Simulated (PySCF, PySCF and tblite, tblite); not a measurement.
# cyclopropylmethylamine (C4H9N): a scan of pyramidal angle, part 3 of 4

PySCF and tblite. Atoms count from 0.

### Step 15. Couplings, coordinate held at -0.4: B3LYP/pcJ-1+6-31G*

What the job is given:

```
{"job": {"kind": "j", "xc": "B3LYP", "basis": {"default": "6-31G*", "H": "pcJ-1", "N": "pcJ-1"}, "nuclei": ["H", "N"], "every": 1, "pop": false}, "charge": 0, "multiplicity": 1}
N      2.048618    -0.083515     0.456978
C      0.832221    -0.771068     0.145020
C     -0.185692     0.104051    -0.575429
C     -1.648751    -0.195491    -0.457692
C     -1.074812     1.012808     0.217789
H      2.122037     0.456126     1.292152
H      2.832702    -0.125178    -0.156528
H      1.066562    -1.634525    -0.488061
H      0.379635    -1.148288     1.069885
H      0.169541     0.475873    -1.529264
H     -2.278066    -0.054714    -1.323284
H     -1.946251    -1.030250     0.159538
H     -0.983979     0.994861     1.293620
H     -1.311670     1.987785    -0.180937
```

The program printed:

```text
coarse grid: 10992 points
cycle   1  E = -212.5272350103  dE =  5.785e-01  |g| = 4.983e-01  |ddm| = 2.951e+00
cycle   2  E = -212.4969836509  dE =  3.025e-02  |g| = 6.321e-01  |ddm| = 9.729e-01
cycle   3  E = -212.5900138665  dE = -9.303e-02  |g| = 3.407e-02  |ddm| = 5.416e-01
cycle   4  E = -212.5901458030  dE = -1.319e-04  |g| = 2.341e-02  |ddm| = 4.579e-02
cycle   5  E = -212.5902682068  dE = -1.224e-04  |g| = 4.164e-03  |ddm| = 2.267e-02
cycle   6  E = -212.5902719265  dE = -3.720e-06  |g| = 7.713e-04  |ddm| = 4.429e-03
final grid: 104176 points
cycle   7  E = -212.5643820314  dE = -4.356e-05  |g| = 6.817e-03  |ddm| = 1.972e-02
cycle   8  E = -212.5643763825  dE =  5.649e-06  |g| = 8.395e-03  |ddm| = 1.357e-02
cycle   9  E = -212.5643939294  dE = -1.755e-05  |g| = 3.356e-04  |ddm| = 7.552e-03
cycle  10  E = -212.5643939424  dE = -1.300e-08  |g| = 2.268e-04  |ddm| = 4.230e-04
cycle  11  E = -212.5643939538  dE = -1.145e-08  |g| = 3.344e-05  |ddm| = 1.952e-04
cycle  12  E = -212.5643939541  dE = -2.391e-10  |g| = 1.003e-05  |ddm| = 4.130e-05
converged SCF energy = -212.5643939541

Indirect spin-spin couplings (Hz)
  i      j    bonds     total        FC       PSO       DSO        SD
  0 N    5 H    1   -100.511   -96.803    -2.936    -0.303    -0.469
  0 N    6 H    1   -101.343   -97.584    -2.977    -0.298    -0.484
  0 N    7 H    2      0.170     0.221    -0.148     0.097    -0.000
  0 N    8 H    2      0.304     0.349    -0.141     0.091     0.004
  0 N    9 H    3     -0.652    -0.674     0.024     0.017    -0.019
  0 N   10 H    4     -0.591    -0.657    -0.055     0.137    -0.016
  0 N   11 H    4      0.363     0.294    -0.032     0.101    -0.001
  5 H    6 H    2     10.778     9.478     7.525    -6.226         -
  5 H    7 H    3     11.411    11.856     3.260    -3.705         -
  5 H    8 H    3      5.378     5.430     0.470    -0.522         -
  5 H    9 H    4     -0.319    -0.078     1.257    -1.498         -
  5 H   10 H    5     -0.436    -0.077     1.026    -1.384         -
  5 H   11 H    5     -0.233    -0.017     0.674    -0.890         -
  5 H   12 H    5      0.177     0.002    -0.781     0.956         -
  6 H    7 H    3      6.622     6.649     0.441    -0.468         -
  6 H    8 H    3      9.271     9.710     3.096    -3.536         -
  6 H   12 H    5     -0.173    -0.024     1.279    -1.428         -
  6 H   13 H    5     -0.247    -0.015     0.897    -1.129         -
  7 H    8 H    2    -15.495   -15.015     1.556    -2.036         -
  7 H    9 H    3      3.534     3.632     0.278    -0.377         -
  7 H   10 H    4     -0.553    -0.211     0.669    -1.011         -
  7 H   11 H    4     -0.244    -0.182     0.061    -0.123         -
  7 H   12 H    4     -0.918    -0.409     1.094    -1.603         -
  7 H   13 H    4      0.765     1.317     1.296    -1.849         -
  8 H    9 H    3      9.432    10.381     1.863    -2.812         -
  8 H   10 H    4     -0.807    -0.324     1.112    -1.595         -
  8 H   11 H    4      0.176    -0.329    -1.095     1.600         -
  8 H   13 H    4     -0.833    -0.321     1.149    -1.662         -
  9 H   10 H    3      9.040     9.074     0.268    -0.302         -
  9 H   11 H    3      4.436     5.321     1.896    -2.782         -
  9 H   12 H    3      4.286     5.171     1.876    -2.761         -
  9 H   13 H    3      8.785     8.806     0.248    -0.268         -
 10 H   11 H    2     -6.657    -6.034     2.384    -3.007         -
 10 H   12 H    3      5.069     5.953     1.937    -2.822         -
 10 H   13 H    3      9.618     9.696     0.426    -0.504         -
 11 H   12 H    3     10.186    10.222     0.304    -0.339         -
 11 H   13 H    3      5.132     6.019     1.940    -2.828         -
 12 H   13 H    2     -6.372    -5.745     2.344    -2.970         -
```

Wall time 8.9 s (1 thread of AMD EPYC 9R45, shared host); peak memory 0.77 GiB.

Key values: HOMO -5.67 eV, LUMO 1.48 eV; dipole 0.48 D.

### Step 16. Couplings, coordinate held at -43.9: B3LYP/pcJ-1+6-31G*

What the job is given:

```
{"job": {"kind": "j", "xc": "B3LYP", "basis": {"default": "6-31G*", "H": "pcJ-1", "N": "pcJ-1"}, "nuclei": ["H", "N"], "every": 1, "pop": false}, "charge": 0, "multiplicity": 1}
N      2.110750    -0.233625     0.573209
C      0.835815    -0.864425     0.196972
C     -0.114025     0.060927    -0.533650
C     -1.593159    -0.167784    -0.464277
C     -0.983379     0.998638     0.251166
H      1.825524     0.619159     1.059926
H      2.462498     0.157802    -0.303314
H      1.068723    -1.732616    -0.428506
H      0.363919    -1.227860     1.114464
H      0.281103     0.432359    -1.474414
H     -2.186619     0.021852    -1.345491
H     -1.946064    -0.997762     0.128417
H     -0.931704     0.958824     1.329551
H     -1.159614     1.990634    -0.137130
```

The program printed:

```text
coarse grid: 10992 points
cycle   1  E = -212.5390743755  dE =  5.303e-01  |g| = 4.672e-01  |ddm| = 2.917e+00
cycle   2  E = -212.5175302636  dE =  2.154e-02  |g| = 5.742e-01  |ddm| = 9.693e-01
cycle   3  E = -212.5955400971  dE = -7.801e-02  |g| = 4.417e-02  |ddm| = 5.240e-01
cycle   4  E = -212.5957976948  dE = -2.576e-04  |g| = 2.376e-02  |ddm| = 4.304e-02
cycle   5  E = -212.5959156842  dE = -1.180e-04  |g| = 5.693e-03  |ddm| = 2.371e-02
cycle   6  E = -212.5959226876  dE = -7.003e-06  |g| = 8.837e-04  |ddm| = 5.867e-03
final grid: 104176 points
cycle   7  E = -212.5699098773  dE = -4.384e-05  |g| = 7.040e-03  |ddm| = 2.054e-02
cycle   8  E = -212.5699039790  dE =  5.898e-06  |g| = 8.568e-03  |ddm| = 1.445e-02
cycle   9  E = -212.5699228294  dE = -1.885e-05  |g| = 3.358e-04  |ddm| = 8.123e-03
cycle  10  E = -212.5699228445  dE = -1.506e-08  |g| = 2.131e-04  |ddm| = 4.793e-04
cycle  11  E = -212.5699228551  dE = -1.065e-08  |g| = 3.690e-05  |ddm| = 1.885e-04
cycle  12  E = -212.5699228554  dE = -3.003e-10  |g| = 9.466e-06  |ddm| = 3.943e-05
converged SCF energy = -212.5699228554

Indirect spin-spin couplings (Hz)
  i      j    bonds     total        FC       PSO       DSO        SD
  0 N    5 H    1    -53.620   -50.228    -3.055    -0.232    -0.106
  0 N    6 H    1    -53.699   -50.191    -3.163    -0.228    -0.116
  0 N    7 H    2     -3.911    -3.877    -0.133     0.090     0.010
  0 N    8 H    2     -3.335    -3.280    -0.143     0.080     0.006
  0 N    9 H    3     -0.239    -0.277    -0.038     0.047     0.030
  0 N   13 H    4     -0.282    -0.336    -0.052     0.093     0.014
  5 H    6 H    2    -15.574   -16.398     4.046    -3.222         -
  5 H    7 H    3     15.913    16.508     3.026    -3.622         -
  5 H    8 H    3      2.839     2.946     0.483    -0.590         -
  5 H    9 H    4     -0.382    -0.202     0.262    -0.441         -
  5 H   10 H    5     -0.323     0.053     0.859    -1.235         -
  5 H   11 H    5     -0.185     0.077     0.564    -0.826         -
  5 H   12 H    5      0.309     0.029    -1.378     1.659         -
  6 H    7 H    3      3.017     3.136     0.553    -0.672         -
  6 H    8 H    3     15.805    16.398     3.007    -3.599         -
  6 H   10 H    5     -0.418    -0.103     0.674    -0.989         -
  6 H   11 H    5     -0.343     0.005     0.972    -1.321         -
  6 H   13 H    5     -0.195     0.011     0.305    -0.511         -
  7 H    8 H    2    -14.438   -13.942     1.595    -2.091         -
  7 H    9 H    3      3.319     3.458     0.284    -0.423         -
  7 H   10 H    4     -0.606    -0.247     0.681    -1.040         -
  7 H   11 H    4     -0.259    -0.180     0.074    -0.153         -
  7 H   12 H    4     -1.025    -0.504     1.091    -1.611         -
  7 H   13 H    4      0.917     1.482     1.296    -1.861         -
  8 H    9 H    3      9.830    10.809     1.856    -2.835         -
  8 H   10 H    4     -0.802    -0.299     1.114    -1.617         -
  8 H   11 H    4      0.168    -0.307    -1.057     1.531         -
  8 H   13 H    4     -0.810    -0.289     1.144    -1.665         -
  9 H   10 H    3      9.176     9.199     0.241    -0.264         -
  9 H   11 H    3      4.326     5.213     1.885    -2.773         -
  9 H   12 H    3      4.380     5.259     1.881    -2.761         -
  9 H   13 H    3      8.561     8.578     0.233    -0.249         -
 10 H   11 H    2     -6.497    -5.843     2.390    -3.044         -
 10 H   12 H    3      5.074     5.963     1.928    -2.817         -
 10 H   13 H    3      9.771     9.849     0.416    -0.494         -
 11 H   12 H    3     10.350    10.391     0.292    -0.333         -
 11 H   13 H    3      5.214     6.107     1.941    -2.834         -
 12 H   13 H    2     -6.491    -5.862     2.334    -2.963         -
```

Wall time 8.5 s (1 thread of AMD EPYC 9R45, shared host); peak memory 0.78 GiB.

Key values: HOMO -6.65 eV, LUMO 1.26 eV; dipole 1.84 D.

### Step 17. Couplings, coordinate held at 26.5: B3LYP/pcJ-1+6-31G*

What the job is given:

```
{"job": {"kind": "j", "xc": "B3LYP", "basis": {"default": "6-31G*", "H": "pcJ-1", "N": "pcJ-1"}, "nuclei": ["H", "N"], "every": 1, "pop": false}, "charge": 0, "multiplicity": 1}
N      2.092047    -0.035628     0.228948
C      0.845380    -0.749707     0.085535
C     -0.184759     0.147484    -0.560823
C     -1.638918    -0.195749    -0.460505
C     -1.094309     0.981937     0.289461
H      2.023981     0.826958     0.745836
H      2.884267    -0.596851     0.496216
H      1.035064    -1.613440    -0.560725
H      0.439810    -1.130415     1.042356
H      0.165269     0.585824    -1.486274
H     -2.273390    -0.017274    -1.314915
H     -1.910158    -1.075157     0.104158
H     -1.005925     0.899738     1.362643
H     -1.355883     1.972961    -0.049206
```

The program printed:

```text
coarse grid: 10992 points
cycle   1  E = -212.5358967381  dE =  5.625e-01  |g| = 4.874e-01  |ddm| = 2.941e+00
cycle   2  E = -212.5067895831  dE =  2.911e-02  |g| = 6.178e-01  |ddm| = 9.620e-01
cycle   3  E = -212.5961313291  dE = -8.934e-02  |g| = 4.035e-02  |ddm| = 5.306e-01
cycle   4  E = -212.5963446040  dE = -2.133e-04  |g| = 2.363e-02  |ddm| = 4.602e-02
cycle   5  E = -212.5964664937  dE = -1.219e-04  |g| = 4.826e-03  |ddm| = 2.186e-02
cycle   6  E = -212.5964715448  dE = -5.051e-06  |g| = 8.197e-04  |ddm| = 5.070e-03
final grid: 104176 points
cycle   7  E = -212.5701699629  dE = -4.422e-05  |g| = 6.785e-03  |ddm| = 1.990e-02
cycle   8  E = -212.5701642690  dE =  5.694e-06  |g| = 8.373e-03  |ddm| = 1.337e-02
cycle   9  E = -212.5701818339  dE = -1.756e-05  |g| = 3.808e-04  |ddm| = 7.483e-03
cycle  10  E = -212.5701818513  dE = -1.743e-08  |g| = 2.496e-04  |ddm| = 4.652e-04
cycle  11  E = -212.5701818649  dE = -1.361e-08  |g| = 3.617e-05  |ddm| = 2.077e-04
cycle  12  E = -212.5701818652  dE = -2.727e-10  |g| = 1.141e-05  |ddm| = 4.230e-05
converged SCF energy = -212.5701818652

Indirect spin-spin couplings (Hz)
  i      j    bonds     total        FC       PSO       DSO        SD
  0 N    5 H    1    -78.955   -75.476    -2.882    -0.279    -0.318
  0 N    6 H    1    -79.382   -75.809    -2.974    -0.261    -0.338
  0 N    7 H    2     -2.776    -2.744    -0.123     0.085     0.007
  0 N    8 H    2      0.706     0.665    -0.117     0.130     0.028
  0 N    9 H    3     -1.325    -1.350     0.038    -0.022     0.010
  0 N   10 H    4     -0.342    -0.391    -0.080     0.133    -0.004
  0 N   11 H    4      0.479     0.420    -0.047     0.110    -0.004
  0 N   12 H    4      0.151     0.155    -0.037     0.017     0.017
  5 H    6 H    2     -0.662    -1.708     6.379    -5.332         -
  5 H    7 H    3     16.066    16.552     3.302    -3.787         -
  5 H    8 H    3      1.270     1.512     0.955    -1.197         -
  5 H    9 H    4     -0.186    -0.127     0.277    -0.336         -
  5 H   10 H    5     -0.340     0.009     0.905    -1.253         -
  5 H   11 H    5     -0.271     0.016     0.768    -1.055         -
  6 H    7 H    3      3.237     3.297     0.587    -0.648         -
  6 H    8 H    3      0.146     0.419     1.105    -1.378         -
  6 H    9 H    4     -0.395    -0.232     1.733    -1.896         -
  6 H   10 H    5      0.159     0.452     1.176    -1.468         -
  6 H   11 H    5     -0.322    -0.111     0.943    -1.154         -
  6 H   13 H    5     -0.228     0.021     1.270    -1.519         -
  7 H    8 H    2    -10.935   -10.488     1.553    -2.000         -
  7 H    9 H    3      2.582     2.752     0.346    -0.517         -
  7 H   10 H    4     -0.569    -0.220     0.643    -0.992         -
  7 H   11 H    4     -0.423    -0.402    -0.048     0.027         -
  7 H   12 H    4     -1.119    -0.618     1.062    -1.562         -
  7 H   13 H    4      0.756     1.325     1.307    -1.876         -
  8 H    9 H    3      8.990     9.939     1.881    -2.830         -
  8 H   10 H    4     -0.813    -0.309     1.138    -1.642         -
  8 H   11 H    4      0.169    -0.296    -1.002     1.467         -
  8 H   13 H    4     -0.755    -0.241     1.120    -1.634         -
  9 H   10 H    3      9.448     9.487     0.273    -0.312         -
  9 H   11 H    3      4.659     5.547     1.896    -2.784         -
  9 H   12 H    3      4.340     5.218     1.885    -2.763         -
  9 H   13 H    3      8.739     8.762     0.242    -0.265         -
 10 H   11 H    2     -6.522    -5.885     2.388    -3.024         -
 10 H   12 H    3      5.054     5.938     1.937    -2.821         -
 10 H   13 H    3      9.731     9.807     0.425    -0.501         -
 11 H   12 H    3     10.303    10.342     0.298    -0.336         -
 11 H   13 H    3      5.220     6.110     1.944    -2.833         -
 12 H   13 H    2     -6.404    -5.773     2.349    -2.980         -
```

Run time: 8.8 s. Hardware: 1 thread of AMD EPYC 9R45, shared host; peak memory 0.77 GiB.

In short: HOMO -6.01 eV, LUMO 1.48 eV; dipole 0.88 D.

### Step 18. Couplings, coordinate held at -26.6: B3LYP/pcJ-1+6-31G*

What the job is given:

```
{"job": {"kind": "j", "xc": "B3LYP", "basis": {"default": "6-31G*", "H": "pcJ-1", "N": "pcJ-1"}, "nuclei": ["H", "N"], "every": 1, "pop": false}, "charge": 0, "multiplicity": 1}
N      2.073560    -0.185220     0.528722
C      0.830236    -0.822233     0.170286
C     -0.155182     0.077617    -0.558740
C     -1.627494    -0.180776    -0.461647
C     -1.028470     1.005706     0.230774
H      1.990046     0.558914     1.203179
H      2.673773     0.051716    -0.244868
H      1.069871    -1.685795    -0.458345
H      0.370348    -1.190358     1.091741
H      0.218722     0.444421    -1.508573
H     -2.240169    -0.014044    -1.334572
H     -1.957044    -1.010710     0.145109
H     -0.951668     0.975980     1.307880
H     -1.233304     1.990527    -0.161754
```

The program printed:

```text
coarse grid: 10992 points
cycle   1  E = -212.5362544734  dE =  5.564e-01  |g| = 4.858e-01  |ddm| = 2.938e+00
cycle   2  E = -212.5106070595  dE =  2.565e-02  |g| = 6.052e-01  |ddm| = 1.009e+00
cycle   3  E = -212.5964181531  dE = -8.581e-02  |g| = 3.901e-02  |ddm| = 5.469e-01
cycle   4  E = -212.5966163025  dE = -1.981e-04  |g| = 2.229e-02  |ddm| = 4.425e-02
cycle   5  E = -212.5967212408  dE = -1.049e-04  |g| = 5.378e-03  |ddm| = 2.255e-02
cycle   6  E = -212.5967274910  dE = -6.250e-06  |g| = 7.818e-04  |ddm| = 5.673e-03
final grid: 104176 points
cycle   7  E = -212.5704586467  dE = -4.353e-05  |g| = 6.697e-03  |ddm| = 1.926e-02
cycle   8  E = -212.5704532939  dE =  5.353e-06  |g| = 8.198e-03  |ddm| = 1.360e-02
cycle   9  E = -212.5704702270  dE = -1.693e-05  |g| = 3.267e-04  |ddm| = 7.585e-03
cycle  10  E = -212.5704702401  dE = -1.308e-08  |g| = 2.147e-04  |ddm| = 4.242e-04
cycle  11  E = -212.5704702506  dE = -1.054e-08  |g| = 3.429e-05  |ddm| = 1.858e-04
cycle  12  E = -212.5704702509  dE = -2.630e-10  |g| = 9.045e-06  |ddm| = 4.179e-05
converged SCF energy = -212.5704702509

Indirect spin-spin couplings (Hz)
  i      j    bonds     total        FC       PSO       DSO        SD
  0 N    5 H    1    -79.737   -76.212    -2.921    -0.275    -0.330
  0 N    6 H    1    -80.070   -76.460    -2.995    -0.270    -0.345
  0 N    7 H    2     -2.458    -2.440    -0.114     0.088     0.007
  0 N    8 H    2     -2.051    -2.020    -0.116     0.078     0.007
  0 N    9 H    3     -0.449    -0.473    -0.013     0.036     0.001
  0 N   10 H    4     -0.173    -0.229    -0.062     0.140    -0.022
  0 N   11 H    4      0.216     0.142    -0.030     0.103     0.001
  0 N   13 H    4     -0.254    -0.307    -0.042     0.087     0.009
  5 H    6 H    2     -0.444    -1.529     6.333    -5.248         -
  5 H    7 H    3     15.747    16.237     3.293    -3.784         -
  5 H    8 H    3      3.125     3.199     0.596    -0.670         -
  5 H    9 H    4     -0.341    -0.117     0.787    -1.011         -
  5 H   10 H    5     -0.379    -0.013     0.940    -1.306         -
  5 H   11 H    5     -0.205     0.030     0.632    -0.868         -
  5 H   12 H    5      0.218    -0.007    -1.083     1.308         -
  6 H    7 H    3      3.653     3.730     0.623    -0.700         -
  6 H    8 H    3     15.307    15.791     3.254    -3.738         -
  6 H   10 H    5     -0.328    -0.025     0.801    -1.105         -
  6 H   11 H    5     -0.242     0.067     1.063    -1.371         -
  6 H   12 H    5     -0.155     0.022     1.019    -1.196         -
  6 H   13 H    5     -0.218     0.003     0.580    -0.800         -
  7 H    8 H    2    -15.054   -14.542     1.580    -2.092         -
  7 H    9 H    3      3.391     3.507     0.271    -0.387         -
  7 H   10 H    4     -0.578    -0.227     0.680    -1.031         -
  7 H   11 H    4     -0.231    -0.154     0.081    -0.157         -
  7 H   12 H    4     -0.941    -0.425     1.095    -1.611         -
  7 H   13 H    4      0.858     1.417     1.295    -1.853         -
  8 H    9 H    3      9.675    10.639     1.858    -2.821         -
  8 H   10 H    4     -0.815    -0.323     1.111    -1.603         -
  8 H   11 H    4      0.163    -0.322    -1.067     1.553         -
  8 H   13 H    4     -0.824    -0.308     1.144    -1.660         -
  9 H   10 H    3      9.137     9.165     0.253    -0.281         -
  9 H   11 H    3      4.379     5.264     1.891    -2.777         -
  9 H   12 H    3      4.369     5.253     1.879    -2.762         -
  9 H   13 H    3      8.688     8.712     0.249    -0.273         -
 10 H   11 H    2     -6.625    -5.990     2.385    -3.020         -
 10 H   12 H    3      5.106     5.994     1.934    -2.821         -
 10 H   13 H    3      9.657     9.736     0.422    -0.502         -
 11 H   12 H    3     10.225    10.263     0.298    -0.336         -
 11 H   13 H    3      5.084     5.973     1.938    -2.827         -
 12 H   13 H    2     -6.375    -5.748     2.338    -2.965         -
```

It took 8.6 s on 1 thread of AMD EPYC 9R45, shared host; peak memory 0.77 GiB.

In short: HOMO -5.98 eV, LUMO 1.41 eV; dipole 1.06 D.

(Continued in part 4 of 4.)
